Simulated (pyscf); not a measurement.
H₂N–InH–O–SiH₃ + H₂ -> H₂N–InH₂ + HO–SiH₃ (four-centre exchange; singlet surface; In–O, H–H broken, H–In, H–O formed). PySCF, gas phase, ωB97X-D3(BJ)/def2-SVP geometries. Energies in kcal/mol from the separated reactants.

| level | barrier | reaction energy |
|---|---|---|
| ωB97X-D3(BJ)/def2-TZVP | 22.0 | +10.3 |
| r²SCAN/def2-TZVP | 18.7 | +9.0 |
| B3LYP-D3(BJ)/def2-TZVP | (withheld) | +8.7 |
| PBE0-D3(BJ)/def2-TZVP | 18.4 | +6.8 |
| M06-2X/def2-TZVP | 22.4 | +11.8 |
| ωB97M-D3(BJ)/def2-TZVP | (withheld) | (withheld) |

**Question.** Fill in the missing entries.

**Answer.** 
- B3LYP-D3(BJ)/def2-TZVP, barrier: 21.0
- ωB97M-D3(BJ)/def2-TZVP, barrier: 21.5
- ωB97M-D3(BJ)/def2-TZVP, reaction energy: +6.9

The functionals in the table span 3.9 kcal/mol in this barrier, from PBE0-D3(BJ) to M06-2X. On the product side the descent ends in an adduct with a N–Si, In–O contact (not fully relaxed), 15.6 kcal/mol under the separated species and 27.3 kcal/mol under the saddle at ωB97X-D3(BJ)/def2-TZVP. What is counted as broken (In–O) persists as a longer contact in the product adduct; parting that adduct is a step of its own. At the saddle there is also a short H–In contact that neither side keeps. This is the saddle that the search found; another between the same sides may lie lower. Elements past Kr carry the def2 core potentials, without spin-orbit coupling.
